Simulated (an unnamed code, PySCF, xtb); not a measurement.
Bonds broken one at a time in the series formyl-X. Isolated molecules, 0 K electronic values unless said otherwise. One relaxed conformer stands for each flexible species; it need not be the lowest. Strings in code marks are SMILES.

Quantity: homolytic bond dissociation enthalpy at 298 K (no spin–orbit term), in kcal/mol. The restricted reference of `O=CC=O` is unstable towards unrestricted orbitals. Thermal and zero-point terms are GFN2-xTB rigid-rotor harmonic values (xtb).

Level 1: B3LYP/3-21G // PBE0-D3(BJ)/def2-TZVP (PySCF)
Level 2: B3LYP/6-31G* // PBE0-D3(BJ)/def2-TZVP (PySCF)
Level 3: SVWN5/6-31G* // PBE0-D3(BJ)/def2-TZVP (PySCF)
Level 4: HF/cc-pVTZ // PBE0-D3(BJ)/def2-TZVP (unnamed code)

```csv
species,level 1,level 2,level 3,level 4
"C–C bond of `CC=O`, giving `[CH3]` and `[CH]=O`",84.7,83.4,105.3,59.9
"C–C bond of `CC(C)C=O` (C–C–C–O torsion 119°), giving `C[CH]C=O` (C–C–C–O torsion 180°) and `[CH3]`",74.2,71.6,94.0,45.2
"C–C bond of `CCC=O` (C–C–C–O torsion 126°), giving `[CH2]C` and `[CH]=O`",82.1,79.7,100.6,58.2
"O–C bond of `COC=O` (C–O–C–O torsion 0°), giving `C[O]` and `[CH]=O`",97.7,95.7,122.4,67.9
"C–C bond of `O=CC=O` (O–C–C–O torsion 180°), giving `[CH]=O` and `[CH]=O`",72.9,70.4,87.8,52.8
"C–N bond of `CN(C)C=O` (C–N–C–O torsion 0°), giving `C[N]C=O` (C–N–C–O torsion 35°) and `[CH3]`",92.3,86.9,114.1,56.8
"C–O bond of `O=CO` (O–C–O–H torsion 0°), giving `[CH]=O` and `[OH]`",109.0,109.7,141.3,76.4
"C–C bond of `CCC=O` (C–C–C–O torsion 126°), giving `[CH2]C=O` and `[CH3]`",78.5,77.2,100.7,48.1
"C–S bond of `CSC=O` (C–S–C–O torsion 0°), giving `O=C[S]` and `[CH3]`",69.9,73.6,98.2,44.6
"C–C bond of `CC(C)C=O` (C–C–C–O torsion 119°), giving `C[CH]C` and `[CH]=O`",80.3,76.3,97.2,56.3
"N–C bond of `NC=O`, giving `[CH]=O` and `[NH2]`",107.0,99.0,128.3,71.5
```
